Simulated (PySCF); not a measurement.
Lewis adducts of In(Cl)3. Gas-phase values, no solvent. One relaxed conformer stands for each flexible species; it need not be the lowest. Strings in code marks are SMILES.

All values below come from PySCF with PBE-D3(BJ)/def2-TZVP // B3LYP-D3(BJ)/def2-SVP. Excitations are Tamm–Dancoff values on a coarser integration grid. The basis has no diffuse functions, so Rydberg states are missing or too high.

```csv
species,HOMO (eV),S1 excitation (TDA) (eV),S1 oscillator strength
adduct with NH3 ([In(Cl)3(NH3)]),(withheld),4.52,0.000
adduct with N(CH3)3 ([In(Cl)3(N(CH3)3)]),-7.22,(withheld),0.000
adduct with O(CH3)2 ([In(Cl)3(O(CH3)2)]),-7.38,4.43,0.001
free base O(CH3)2 (`COC`),(withheld),6.46,0.055
free base pyridine (`c1ccncc1`),(withheld),4.35,0.004
adduct with CH3CN ([In(Cl)3(CH3CN)]),-7.03,(withheld),0.000
free base CH3CN,-8.07,7.79,0.000
adduct with CH3OH ([In(Cl)3(CH3OH)]),(withheld),4.41,0.001
```

### Question
Complete the blanks.

### Answer

- adduct with NH3 ([In(Cl)3(NH3)]), HOMO (eV): -7.28
- adduct with N(CH3)3 ([In(Cl)3(N(CH3)3)]), S1 excitation (TDA) (eV): 4.57
- free base O(CH3)2 (`COC`), HOMO (eV): -5.84
- free base pyridine (`c1ccncc1`), HOMO (eV): -5.84
- adduct with CH3CN ([In(Cl)3(CH3CN)]), S1 excitation (TDA) (eV): 4.50
- adduct with CH3OH ([In(Cl)3(CH3OH)]), HOMO (eV): -7.45
